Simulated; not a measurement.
Molecular dynamics of CH₃F₃O

Input file:

```yaml
crystal:
  periodic: [false, false, false]
  atoms:
    - { symbol: O, position_ang: [0.329657, 0.113408, -1.68446] }
    - { symbol: H, position_ang: [0.433796, 0.253907, -2.651173] }
    - { symbol: H, position_ang: [-0.005719, -0.79806, -1.524058] }
    - { symbol: F, position_ang: [0.857733, -0.002028, 2.098298] }
    - { symbol: C, position_ang: [-0.121123, 0.145376, 1.117715] }
    - { symbol: F, position_ang: [-0.475907, -1.148396, 0.675369] }
    - { symbol: F, position_ang: [-1.249974, 0.708033, 1.710366] }
    - { symbol: H, position_ang: [0.231538, 0.72776, 0.258043] }
basis:
  gaussian: { orbitals: "6-31G" }
hamiltonian:
  xc: pbe
  dispersion: d4
md:
  timestep: 0.5
  n_steps: 300
  ensemble: nve
  temperature: 1000.0
  initial_velocities: maxwell_boltzmann
  seed: 676314
```

Launched with:

```bash
$ dft run input.yaml --threads 1 --pin off --max-ram 2048MiB --backend cpu --events-out ev --progress --plain --runs-dir out
```

It starts from a relaxed structure.

Output, in part (step lines, the closing report, with atoms numbered from 0):

```
md step     0: t =     0.00 fs  T =  1000.0 K  F+E_penalty+E_count = -11269.33128214 eV  E_kin = 0.775560 eV  conserved = -11268.55572215 eV  (26 SCF iters)
[... lines left out ...]
Total energy: -11268.94845172 eV, -414.1262172332 hartree
Atom 0 at     1.028487    -0.015125    -2.030582 Å, force    -0.677246     0.709275    -0.387029 eV/Å
Atom 1 at     0.969702    -0.545251    -2.854565 Å, force     0.065492    -0.127825     0.067340 eV/Å
Atom 2 at     1.608744    -0.453092    -1.396324 Å, force     0.549649    -0.541322     0.491815 eV/Å
Atom 3 at     0.860893     0.199426     1.548224 Å, force     0.401141    -0.286904     0.478839 eV/Å
Atom 4 at    -0.486006     0.247113     1.266520 Å, force    -0.609263    -1.397157    -1.280850 eV/Å
Atom 5 at    -0.890273    -1.058011     0.759797 Å, force     0.639148     1.464667     0.273384 eV/Å
Atom 6 at    -1.263587     0.466436     2.360040 Å, force    -0.199216     0.065330     1.365652 eV/Å
Atom 7 at    -0.656013     1.062826     0.585758 Å, force    -0.169704     0.113935    -1.009150 eV/Å
Dipole moment:     0.198645    -0.089739    -0.283739 e Å
```

The steps, from the saved trajectory:

| time (fs) | T (K) | potential energy less start (eV) | conserved less start (meV/atom) |
| --- | --- | --- | --- |
| 0.0 | 1000 | 0.000 | 0.00 |
| 5.0 | 715 | 0.223 | 0.18 |
| 10.0 | 649 | 0.274 | 0.22 |
| 15.0 | 661 | 0.265 | 0.33 |
| 20.0 | 399 | 0.470 | 0.53 |
| 25.0 | 279 | 0.564 | 0.58 |
| 30.0 | 369 | 0.494 | 0.58 |
| 35.0 | 484 | 0.404 | 0.51 |
| 40.0 | 502 | 0.388 | 0.32 |
| 45.0 | 491 | 0.397 | 0.31 |
| 50.0 | 715 | 0.223 | 0.14 |
| 55.0 | 503 | 0.387 | 0.21 |
| 60.0 | 539 | 0.359 | 0.19 |
| 65.0 | 660 | 0.265 | 0.23 |
| 70.0 | 613 | 0.303 | 0.33 |
| 75.0 | 641 | 0.282 | 0.36 |
| 80.0 | 614 | 0.303 | 0.45 |
| 85.0 | 573 | 0.334 | 0.35 |
| 90.0 | 421 | 0.452 | 0.44 |
| 95.0 | 390 | 0.476 | 0.34 |
| 100.0 | 449 | 0.430 | 0.33 |
| 105.0 | 418 | 0.454 | 0.35 |
| 110.0 | 478 | 0.407 | 0.29 |
| 115.0 | 564 | 0.341 | 0.34 |
| 120.0 | 405 | 0.465 | 0.41 |
| 125.0 | 437 | 0.440 | 0.37 |
| 130.0 | 353 | 0.506 | 0.46 |
| 135.0 | 324 | 0.527 | 0.30 |
| 140.0 | 405 | 0.463 | 0.26 |
| 145.0 | 491 | 0.397 | 0.21 |
| 150.0 | 507 | 0.383 | 0.08 |

All steps were run. The conserved energy stayed within 0.6 meV per atom of its start (net change 0.076 meV per atom), so the integration is sound. The temperature averaged 0.46 of the 1000 K drawn at the start: a run that starts near a minimum puts about half its kinetic energy into the potential. A run of 0.15 ps of so small a system gives no equilibrium averages. Limits of this set-up: no polarisation functions.

The same pairs are bonded in the first frame and the last. Pairs count as bonded within 1.25 times the sum of covalent radii (0.12 Å more for H–H).

Last frame:

```xyz
8
Properties=species:S:1:pos:R:3
O 1.028 -0.015 -2.031
H 0.970 -0.545 -2.855
H 1.609 -0.453 -1.396
F 0.861 0.199 1.548
C -0.486 0.247 1.266
F -0.890 -1.058 0.760
F -1.264 0.466 2.360
H -0.656 1.063 0.586
```

Run time: 6.8 min on 1 thread of Arm Neoverse V2 (shared host), peak memory 0.094 GiB.
